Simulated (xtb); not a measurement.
xtb input:

```bash
xtb mol.xyz --gfn 1 --sp --chrg 1 --uhf 1
```
mol.xyz:
```
2

Si    -0.00000000    -0.00000000    -0.55379891
O      0.00000000     0.00000000     0.96914808
```

Task: Which total energy does the run end on?

Result: -5.98838 Eh (GFN1-xTB).
